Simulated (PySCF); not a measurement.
Static polarisabilities and like-pair C6 coefficients by linear response at CAM-B3LYP/def2-SVPD (PySCF, frozen core in the response, non-relativistic, gas phase), PBE0-D3(BJ)/def2-SVP geometries, one conformer each; atomic units unless stated.

| label | species | α | C6 |
| --- | --- | --- | --- |
| P | `CCSC(F)(F)F` | 61.3 | 1723 |
| Q | `C(Cl)[C@H]1OCOCC1` | 79.8 | 2935 |
| R | `CN([SiH2]Cl)C1CCC1` | 103.9 | 4505 |
| S | `C#C[C@@H]1C[C@@H]2C[C@@H]21` | 74.8 | 2327 |
| T | `C1=C[C@H]2C=C[C@@H]1C2` | 71.7 | 2194 |
| U | `CC(=O)O[C@H](C)CCl` | 80.9 | 2988 |

Task: Estimate the unlike-pair coefficients by the rule C6(AB) = 2·C6(AA)·C6(BB) / [C6(AA)·αB/αA + C6(BB)·αA/αB], and compare with the geometric mean, for PQ, PS, PU, QR, QS, QT, QU and ST.

Result: 
```tsv
pair	combination rule	geometric mean	ratio
PQ	2249	2249	1.000
PS	2000	2002	0.999
PU	2269	2269	1.000
QR	3631	3636	0.999
QS	2609	2613	0.999
QT	2535	2537	0.999
QU	2961	2961	1.000
ST	2259	2259	1.000
```

The rule is exact for one-pole polarisabilities and never exceeds the geometric mean; the two meet where both partners have the same effective excitation energy. These unlike-pair values are estimates, not computed integrals.

Timing: 6 timed runs behind this (TDDFT CAM-B3LYP/def2-SVPD; inputs of 12 to 20 atoms) took 85 s to 1.8 min of wall time each (median 89 s), on one thread (processor not recorded).
